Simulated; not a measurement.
# C₄H₆O: energies up the ladder, part 2 of 2

Aim: energies up the ladder, for C₄H₆O, with the cost of each level.

Gaussian bases.

### Step 11. Single point, PBE0-D4/def2-SVP

The input, input.yaml:

```yaml
crystal:
  periodic: [false, false, false]
  atoms:
    - { symbol: C, position_ang: [-2.39251931, 0.13574288, 0.79852358] }
    - { symbol: C, position_ang: [-0.9384113, -0.1490832, 0.7489469] }
    - { symbol: C, position_ang: [-0.1186209, 0.14626751, -0.26070361] }
    - { symbol: C, position_ang: [1.30120174, -0.18846152, -0.18691756] }
    - { symbol: O, position_ang: [2.10799041, 0.04295261, -1.05249623] }
    - { symbol: H, position_ang: [-2.63069228, 0.77091201, 1.65679889] }
    - { symbol: H, position_ang: [-2.96098356, -0.78906164, 0.93414405] }
    - { symbol: H, position_ang: [-2.74117416, 0.62965699, -0.10814114] }
    - { symbol: H, position_ang: [-0.508674, -0.64398574, 1.61928783] }
    - { symbol: H, position_ang: [-0.4663889, 0.63893169, -1.1633447] }
    - { symbol: H, position_ang: [1.60676225, -0.6916116, 0.75670198] }
basis:
  gaussian: { orbitals: def2-SVP }
hamiltonian:
  xc: pbe0
  dispersion: d4
```

On the command line:

```sh
$ dft run input.yaml --threads 4 --pin off --max-ram 10240MiB --backend cpu --events-out ev --progress --plain --runs-dir out
```

What it wrote:

```text
Warning: RAYON_NUM_THREADS=4 ignored (pool sized by the plan → 4); use --threads N
Engine: dft, x86_64-unknown-linux-gnu
Functional definition: PBE0
  parameter a = 0.25
  parameter kappa = 0.804
  parameter beta = 0.06672455060314922
  exchange = (1 - a)*pbe_x(kappa = kappa, mu = beta*pi^2/3) + a*exact_x
  correlation = pbe_c(beta = beta)
1123 factors; their error is unknown
mean field evaluation 1: about -6274.2776 eV, gradient 5.0e1 eV
mean field evaluation 2: about -6271.6813 eV, gradient 6.4e1 eV
mean field evaluation 4: about -6280.1331 eV, gradient 2.4e0 eV
mean field evaluation 8: about -6280.1418 eV, gradient 1.2e-1 eV
mean field evaluation 16: about -6280.1302 eV, gradient 5.6e-5 eV
mean field -6280.13017913 eV, -230.7905272580 hartree, gradient 5.6e-5 eV, S^2 0.000000; 0 other end points of the search recorded, 0 dependent functions left out
reference -6280.13020232 eV, -230.7905281102 hartree; 19, 19 occupied and 81, 81 virtual orbitals, 1123 factors
Total energy: -6280.28020576 eV, -230.7960406349 hartree
```

Run time: 2.7 s. Hardware: 4 threads of Intel Xeon at 2.50GHz (Skylake/Cascade Lake), shared host; peak memory 0.17 GiB.

### Step 12. Single point, PBE-D4/def2-SVP

input.yaml: that of step 11 with these lines changed.

```diff
@@ -17,3 +17,3 @@
 hamiltonian:
-  xc: pbe0
+  xc: pbe
   dispersion: d4
```

On the command line:

```sh
$ dft run input.yaml --threads 4 --pin off --max-ram 10240MiB --backend cpu --events-out ev --progress --plain --runs-dir out
```

What it wrote, cut to the lines that bear on the results:

```text
Warning: RAYON_NUM_THREADS=4 ignored (pool sized by the plan → 4); use --threads N
[... 6 set-up lines as earlier in the session ...]
1123 factors; their error is unknown
mean field evaluation 1: about -6270.1421 eV, gradient 6.2e1 eV
mean field evaluation 2: about -6258.9495 eV, gradient 9.4e1 eV
mean field evaluation 4: about -6279.5724 eV, gradient 6.8e0 eV
mean field evaluation 8: about -6279.6769 eV, gradient 7.0e-2 eV
mean field evaluation 16: about -6279.6178 eV, gradient 3.7e-5 eV
mean field -6279.61781485 eV, -230.7716982177 hartree, gradient 3.7e-5 eV, S^2 0.000000; 0 other end points of the search recorded, 0 dependent functions left out
reference -6279.61784454 eV, -230.7716993088 hartree; 19, 19 occupied and 81, 81 virtual orbitals, 1123 factors
Total energy: -6279.79776268 eV, -230.7783111786 hartree
```

Wall time 2.7 s (4 threads of Intel Xeon at 2.50GHz (Skylake/Cascade Lake), shared host); peak memory 0.13 GiB.

### Step 13. Single point, CCSD(T)/def2-TZVPP

input.yaml: that of step 12 with these lines changed.

```diff
@@ -15,5 +15,4 @@
 basis:
-  gaussian: { orbitals: def2-SVP }
-hamiltonian:
-  xc: pbe
-  dispersion: d4
+  gaussian: { orbitals: def2-TZVPP }
+correlation:
+  method: ccsd_t
```

On the command line:

```sh
$ dft run input.yaml --threads 4 --pin off --max-ram 10240MiB --backend cpu --events-out ev --progress --plain --runs-dir out
```

What it wrote, cut to the lines that bear on the results:

```text
Warning: RAYON_NUM_THREADS=4 ignored (pool sized by the plan → 4); use --threads N
[...]
Functional definition: HF
[...]
1430 factors; integrals over basis functions are off by at most 1.1e-3 eV
[...]
mean field -6255.80645909 eV, -229.8966470335 hartree, gradient 1.4e-6 eV, S^2 0.000000; 0 other end points of the search recorded, 0 dependent functions left out; unrestricted orbitals would lower it
5 core orbitals not correlated: weight in the atoms' cores, before any rotation towards them, 1.000 or more for the frozen orbitals, at most 0.000 for the correlated occupied ones
reference -6255.80645909 eV, -229.8966470335 hartree; 14, 14 occupied and 220, 220 virtual orbitals, 1430 factors
second order -23.89621205 eV of doubles, -0.00000000 eV of singles
cycle   1  -23.99246381 eV  change   -9.6e-2 eV  update   1.2e-1
[...]
cycle  10  -24.76952849 eV  change   -1.9e-5 eV  update   1.9e-5
perturbative correction -1.11085009 eV, -0.0408229880 hartree
Total energy: -6281.68683767 eV, -230.8477334042 hartree
```

Wall time 3 min (4 threads of Intel Xeon at 2.50GHz (Skylake/Cascade Lake), shared host); peak memory 4.8 GiB.

### Step 14. Single point, MP2/def2-QZVPP

input.yaml: that of step 13 with these lines changed.

```diff
@@ -15,4 +15,4 @@
 basis:
-  gaussian: { orbitals: def2-TZVPP }
+  gaussian: { orbitals: def2-QZVPP.json }
 correlation:
-  method: ccsd_t
+  method: mp2
```

On the command line:

```sh
$ dft run input.yaml --threads 4 --pin off --max-ram 10240MiB --backend cpu --events-out ev --progress --plain --runs-dir out
```

What it wrote, cut to the lines that bear on the results:

```text
Warning: RAYON_NUM_THREADS=4 ignored (pool sized by the plan → 4); use --threads N
[...]
[... 1 set-up line as earlier in the session ...]
[...]
2797 factors; integrals over basis functions are off by at most 1.0e-3 eV
[...]
mean field -6256.09366307 eV, -229.9072015854 hartree, gradient 1.2e-6 eV, S^2 0.000000; 0 other end points of the search recorded, 0 dependent functions left out; unrestricted orbitals would lower it
5 core orbitals not correlated: weight in the atoms' cores, before any rotation towards them, 1.000 or more for the frozen orbitals, at most 0.000 for the correlated occupied ones
reference -6256.09366307 eV, -229.9072015854 hartree; 14, 14 occupied and 446, 446 virtual orbitals, 2797 factors
second order -25.52278594 eV of doubles, -0.00000000 eV of singles
Total energy: -6281.61644901 eV, -230.8451466687 hartree
```

Wall time 74 s (4 threads of Intel Xeon at 2.50GHz (Skylake/Cascade Lake), shared host); peak memory 2.7 GiB.

### Step 15. Extrapolation to the basis-set limit

CCSD(T)/CBS estimate, frozen core: MP2 correlation extrapolated, CCSD(T) less MP2 from the smaller set, from def2-TZVPP and def2-QZVPP: mean field -6256.1332 eV, total -6284.8450 eV. The exponents are 7.88 (mean field) and 2.97 (correlation).

### Step 16. The cation of multiplicity 2 at the same geometry, PBE0-D4/def2-TZVPP

input.yaml: that of step 14 with these lines changed.

```diff
@@ -14,5 +14,10 @@
     - { symbol: H, position_ang: [1.60676225, -0.6916116, 0.75670198] }
+magnetization:
+  spin_polarized: true
+  initial_magnetization: 1
+total_charge: 1
 basis:
-  gaussian: { orbitals: def2-QZVPP.json }
-correlation:
-  method: mp2
+  gaussian: { orbitals: def2-TZVPP }
+hamiltonian:
+  xc: pbe0
+  dispersion: d4
```

On the command line:

```sh
$ dft run input.yaml --threads 4 --pin off --max-ram 10240MiB --backend cpu --events-out ev --progress --plain --runs-dir out
```

What it wrote, cut to the lines that bear on the results:

```text
Warning: RAYON_NUM_THREADS=4 ignored (pool sized by the plan → 4); use --threads N
[... 7 set-up lines as earlier in the session ...]
1225 factors; their error is unknown
mean field evaluation 1: about -6266.7673 eV, gradient 4.9e1 eV
mean field evaluation 2: about -6259.8640 eV, gradient 5.8e1 eV
mean field evaluation 4: about -6277.5385 eV, gradient 6.1e0 eV
mean field evaluation 8: about -6277.6968 eV, gradient 1.5e-1 eV
mean field evaluation 16: about -6277.6972 eV, gradient 1.5e-3 eV
mean field evaluation 32: about -6277.5426 eV, gradient 1.0e0 eV
mean field -6277.69722847 eV, -230.7011179704 hartree, gradient 1.7e-5 eV, S^2 0.759351; 2 other end points of the search recorded, 0 dependent functions left out
reference -6277.69725568 eV, -230.7011189703 hartree; 19, 18 occupied and 220, 221 virtual orbitals, 1225 factors
Total energy: -6277.82538225 eV, -230.7058275350 hartree
```

It took 22 s on 4 threads of Intel Xeon at 2.50GHz (Skylake/Cascade Lake), shared host; peak memory 0.68 GiB.

### Step 17. The cation of multiplicity 2 at the same geometry, PBE-D4/def2-TZVPP

input.yaml: that of step 16 with these lines changed.

```diff
@@ -21,3 +21,3 @@
 hamiltonian:
-  xc: pbe0
+  xc: pbe
   dispersion: d4
```

On the command line:

```sh
$ dft run input.yaml --threads 4 --pin off --max-ram 10240MiB --backend cpu --events-out ev --progress --plain --runs-dir out
```

What it wrote, cut to the lines that bear on the results:

```text
Warning: RAYON_NUM_THREADS=4 ignored (pool sized by the plan → 4); use --threads N
[... 6 set-up lines as earlier in the session ...]
1225 factors; their error is unknown
mean field evaluation 1: about -6260.3562 eV, gradient 6.0e1 eV
mean field evaluation 2: about -6205.6320 eV, gradient 1.0e2 eV
mean field evaluation 4: about -6276.1680 eV, gradient 1.6e1 eV
mean field evaluation 8: about -6277.4353 eV, gradient 1.7e0 eV
mean field evaluation 16: about -6277.4164 eV, gradient 1.2e-2 eV
mean field evaluation 32: about -6277.4166 eV, gradient 4.2e-3 eV
mean field evaluation 64: about -6276.8523 eV, gradient 5.2e0 eV
mean field -6277.41662590 eV, -230.6908060159 hartree, gradient 9.8e-6 eV, S^2 0.754431; 4 other end points of the search recorded, 0 dependent functions left out
reference -6277.41666237 eV, -230.6908073563 hartree; 19, 18 occupied and 220, 221 virtual orbitals, 1225 factors
Total energy: -6277.57037396 eV, -230.6964561530 hartree
```

Run time: 55 s. Hardware: 4 threads of Intel Xeon at 2.50GHz (Skylake/Cascade Lake), shared host; peak memory 0.65 GiB.

### Step 18. The cation of multiplicity 2 at the same geometry, r2SCAN-D4/def2-TZVPP

input.yaml: that of step 17 with these lines changed.

```diff
@@ -21,3 +21,3 @@
 hamiltonian:
-  xc: pbe
+  xc: r2scan
   dispersion: d4
```

On the command line:

```sh
$ dft run input.yaml --threads 4 --pin off --max-ram 10240MiB --backend cpu --events-out ev --progress --plain --runs-dir out
```

What it wrote, cut to the lines that bear on the results:

```text
Warning: RAYON_NUM_THREADS=4 ignored (pool sized by the plan → 4); use --threads N
[... 7 set-up lines as earlier in the session ...]
1225 factors; their error is unknown
mean field evaluation 1: about -6267.6814 eV, gradient 5.5e1 eV
mean field evaluation 2: about -6230.7537 eV, gradient 8.8e1 eV
mean field evaluation 4: about -6280.7444 eV, gradient 1.3e1 eV
mean field evaluation 8: about -6281.6757 eV, gradient 3.8e-1 eV
mean field evaluation 16: about -6281.6516 eV, gradient 4.4e-3 eV
mean field evaluation 32: about -6281.6516 eV, gradient 6.0e-6 eV
mean field -6281.65155335 eV, -230.8464367294 hartree, gradient 6.0e-6 eV, S^2 0.759757; 3 other end points of the search recorded, 0 dependent functions left out
reference -6281.65156600 eV, -230.8464371941 hartree; 19, 18 occupied and 220, 221 virtual orbitals, 1225 factors
Total energy: -6281.69063604 eV, -230.8478729916 hartree
```

Run time: 30 s. Hardware: 4 threads of Intel Xeon at 2.50GHz (Skylake/Cascade Lake), shared host; peak memory 0.39 GiB.

### Step 19. The cation of multiplicity 2 at the same geometry, B3LYP-D4/def2-TZVPP

input.yaml: that of step 18 with these lines changed.

```diff
@@ -21,3 +21,3 @@
 hamiltonian:
-  xc: r2scan
+  xc: { name: B3LYP }
   dispersion: d4
```

On the command line:

```sh
$ dft run input.yaml --threads 4 --pin off --max-ram 10240MiB --backend cpu --events-out ev --progress --plain --runs-dir out
```

What it wrote, cut to the lines that bear on the results:

```text
Warning: RAYON_NUM_THREADS=4 ignored (pool sized by the plan → 4); use --threads N
[... 7 set-up lines as earlier in the session ...]
1225 factors; their error is unknown
mean field evaluation 1: about -6272.2685 eV, gradient 5.4e1 eV
mean field evaluation 2: about -6254.6194 eV, gradient 7.3e1 eV
mean field evaluation 4: about -6285.0331 eV, gradient 8.3e0 eV
mean field evaluation 8: about -6285.3438 eV, gradient 1.9e-1 eV
mean field evaluation 16: about -6285.3358 eV, gradient 2.9e-3 eV
mean field evaluation 32: about -6285.3358 eV, gradient 9.7e-6 eV
mean field -6285.33577671 eV, -230.9818294406 hartree, gradient 9.7e-6 eV, S^2 0.757844; 3 other end points of the search recorded, 0 dependent functions left out
reference -6285.33602040 eV, -230.9818383959 hartree; 19, 18 occupied and 220, 221 virtual orbitals, 1225 factors
Total energy: -6285.58128520 eV, -230.9908517112 hartree
```

Wall time 35 s (4 threads of Intel Xeon at 2.50GHz (Skylake/Cascade Lake), shared host); peak memory 0.9 GiB.

### Step 20. The cation of multiplicity 2 at the same geometry, wB97M-V/def2-TZVPP

input.yaml: that of step 19 with these lines changed.

```diff
@@ -21,3 +21,2 @@
 hamiltonian:
-  xc: { name: B3LYP }
-  dispersion: d4
+  xc: { name: wB97M-V }
```

On the command line:

```sh
$ dft run input.yaml --threads 4 --pin off --max-ram 10240MiB --backend cpu --events-out ev --progress --plain --runs-dir out
```

What it wrote, cut to the lines that bear on the results:

```text
Warning: RAYON_NUM_THREADS=4 ignored (pool sized by the plan → 4); use --threads N
[...]
[... 1 set-up line as earlier in the session ...]
[...]
  gx(w, u) = 1 - cx + cx01*u + cx10*w
  gss(w, u) = css00 + css04*u^4 + css10*w + css20*w^2 + css43*w^4*u^3
  gos(w, u) = cos00 + cos10*w + (cos20 + cos21*u)*w^2 + (cos60 + cos61*u)*w^6
[...]
      + integral(e_c_pw_mod_opposite_spin*gos(b97_w_opposite, b97_u_opposite)) + vv10(b, c)
1225 factors; their error is unknown
309 factors; integrals over basis functions are off by at most 9.9e-6 eV
[...]
mean field -6282.29096279 eV, -230.8699345929 hartree, gradient 4.6e-5 eV, S^2 0.759011; 2 other end points of the search recorded, 0 dependent functions left out
reference -6282.29100672 eV, -230.8699362071 hartree; 19, 18 occupied and 220, 221 virtual orbitals, 1225 factors
Total energy: -6282.29100672 eV, -230.8699362071 hartree
```

It took 73 s on 4 threads of Intel Xeon at 2.50GHz (Skylake/Cascade Lake), shared host; peak memory 1.2 GiB.

### Step 21. The cation of multiplicity 2 at the same geometry, B2PLYP/def2-TZVPP

input.yaml: that of step 20 with these lines changed.

```diff
@@ -21,2 +21,2 @@
 hamiltonian:
-  xc: { name: wB97M-V }
+  xc: { name: B2PLYP }
```

On the command line:

```sh
$ dft run input.yaml --threads 4 --pin off --max-ram 10240MiB --backend cpu --events-out ev --progress --plain --runs-dir out
```

What it wrote, cut to the lines that bear on the results:

```text
Warning: RAYON_NUM_THREADS=4 ignored (pool sized by the plan → 4); use --threads N
[...]
[... 1 set-up line as earlier in the session ...]
[...]
1430 factors; integrals over basis functions are off by at most 1.1e-3 eV
[...]
mean field -6272.41632031 eV, -230.5070481747 hartree, gradient 5.1e-6 eV, S^2 0.765578; 2 other end points of the search recorded, 0 dependent functions left out
5 core orbitals not correlated: weight in the atoms' cores, before any rotation towards them, 1.000 or more for the frozen orbitals, at most 0.000 for the correlated occupied ones
reference -6272.41647388 eV, -230.5070538186 hartree; 14, 13 occupied and 220, 221 virtual orbitals, 1430 factors
second order -27.19332602 eV of doubles, -0.00000000 eV of singles
Total energy: -6279.75867191 eV, -230.7768746193 hartree
```

It took 26 s on 4 threads of Intel Xeon at 2.50GHz (Skylake/Cascade Lake), shared host; peak memory 0.7 GiB.

### Step 22. The cation of multiplicity 2 at the same geometry, CCSD(T)/def2-TZVPP

input.yaml: that of step 21 with these lines changed.

```diff
@@ -20,3 +20,5 @@
   gaussian: { orbitals: def2-TZVPP }
-hamiltonian:
-  xc: { name: B2PLYP }
+correlation:
+  method: ccsd_t
+scf:
+  omitted_lower_state_checks: [cluster_reference]
```

On the command line:

```sh
$ dft run input.yaml --threads 4 --pin off --max-ram 10240MiB --backend cpu --events-out ev --progress --plain --runs-dir out
```

What it wrote, cut to the lines that bear on the results:

```text
Warning: RAYON_NUM_THREADS=4 ignored (pool sized by the plan → 4); use --threads N
[...]
[... 1 set-up line as earlier in the session ...]
[...]
1430 factors; integrals over basis functions are off by at most 1.1e-3 eV
[...]
mean field -6247.55029769 eV, -229.5932386984 hartree, gradient 2.3e-6 eV, S^2 0.790115; 5 other end points of the search recorded, 0 dependent functions left out
5 core orbitals not correlated: weight in the atoms' cores, before any rotation towards them, 1.000 or more for the frozen orbitals, at most 0.000 for the correlated occupied ones
reference -6247.55029769 eV, -229.5932386984 hartree; 14, 13 occupied and 220, 221 virtual orbitals, 1430 factors
second order -21.93977035 eV of doubles, -0.00000000 eV of singles
cycle   1  -22.47576515 eV  change   -5.4e-1 eV  update   1.2e-1
[...]
cycle  13  -23.31841906 eV  change   -3.7e-6 eV  update   2.3e-5
perturbative correction -1.04602558 eV, -0.0384407312 hartree
Total energy: -6271.91474233 eV, -230.4886155241 hartree
Checks for a lower state left out: cluster_reference
```

It took 24 min on 4 threads of Intel Xeon at 2.50GHz (Skylake/Cascade Lake), shared host; peak memory 4.9 GiB.

### Step 23. The cation of multiplicity 2 at the same geometry, MP2/def2-QZVPP

input.yaml: that of step 22 with these lines changed.

```diff
@@ -19,5 +19,5 @@
 basis:
-  gaussian: { orbitals: def2-TZVPP }
+  gaussian: { orbitals: def2-QZVPP.json }
 correlation:
-  method: ccsd_t
+  method: mp2
 scf:
```

On the command line:

```sh
$ dft run input.yaml --threads 4 --pin off --max-ram 10240MiB --backend cpu --events-out ev --progress --plain --runs-dir out
```

What it wrote, cut to the lines that bear on the results:

```text
Warning: RAYON_NUM_THREADS=4 ignored (pool sized by the plan → 4); use --threads N
[...]
[... 1 set-up line as earlier in the session ...]
[...]
2797 factors; integrals over basis functions are off by at most 1.0e-3 eV
[...]
mean field -6247.83588361 eV, -229.6037337875 hartree, gradient 2.2e-6 eV, S^2 0.790147; 7 other end points of the search recorded, 0 dependent functions left out
5 core orbitals not correlated: weight in the atoms' cores, before any rotation towards them, 1.000 or more for the frozen orbitals, at most 0.000 for the correlated occupied ones
reference -6247.83588361 eV, -229.6037337875 hartree; 14, 13 occupied and 446, 447 virtual orbitals, 2797 factors
second order -23.46800529 eV of doubles, -0.00000000 eV of singles
Total energy: -6271.30388890 eV, -230.4661670747 hartree
Checks for a lower state left out: cluster_reference
```

Run time: 1.7 min. Hardware: 4 threads of Intel Xeon at 2.50GHz (Skylake/Cascade Lake), shared host; peak memory 2.9 GiB.

### Step 24. Extrapolation to the basis-set limit

CCSD(T)/CBS estimate, frozen core: MP2 correlation extrapolated, CCSD(T) less MP2 from the smaller set, from def2-TZVPP and def2-QZVPP: mean field -6247.8752 eV, total -6274.8999 eV. The exponents are 7.88 (mean field) and 2.97 (correlation).

### Step 25. The levels compared

| level | C1–C2 (Å) | C2–C3 (Å) | C3–C4 (Å) | rotational constants (MHz) | dipole (D) | highest frequency (cm⁻¹) | CPU time |
| --- | --- | --- | --- | --- | --- | --- | --- |
| PBE0-D4/def2-TZVPP | 1.4826 | 1.3337 | 1.4606 | 33418, 2202.9, 2093.1 | 4.14 | 3185 | 3.2 min |

Constants are for the commonest isotopes at the equilibrium geometry; times are CPU times of the relaxations.

### Step 26. Vertical ionisation energy

| level | vertical ionisation energy (eV) | from CCSD(T)/CBS (eV) | CPU time of both |
| --- | --- | --- | --- |
| PBE-D4/def2-TZVPP | 9.399 | -0.546 | 2.4 min |
| r2SCAN-D4/def2-TZVPP | 9.364 | -0.581 | 1.8 min |
| B3LYP-D4/def2-TZVPP | 9.620 | -0.325 | 2 min |
| wB97M-V/def2-TZVPP | 9.646 | -0.299 | 4.9 min |
| B2PLYP/def2-TZVPP | 9.685 | -0.260 | 2.1 min |
| CCSD(T)/def2-TZVPP | 9.772 | -0.173 | 1.7 h |
| MP2/def2-QZVPP | 10.313 | +0.367 | 9.7 min |
| CCSD(T)/CBS | 9.945 | +0.000 | - |

### Step 27. Summary of results

The summary covers parts 1 to 2.

```
                               quantity             value
            C1–C2 at PBE0-D4/def2-TZVPP           1.483 Å
            C2–C3 at PBE0-D4/def2-TZVPP           1.334 Å
            C3–C4 at PBE0-D4/def2-TZVPP           1.461 Å
      frequencies at PBE0-D4/def2-TZVPP  127 to 3185 cm⁻¹
vertical ionisation energy, CCSD(T)/CBS          9.945 eV
```

In words: No mode is imaginary, so the geometry is a minimum. For the vertical ionisation energy, CCSD(T)/def2-TZVPP comes nearest to CCSD(T)/CBS (-0.17 eV) and r2SCAN-D4/def2-TZVPP is farthest (-0.58 eV).
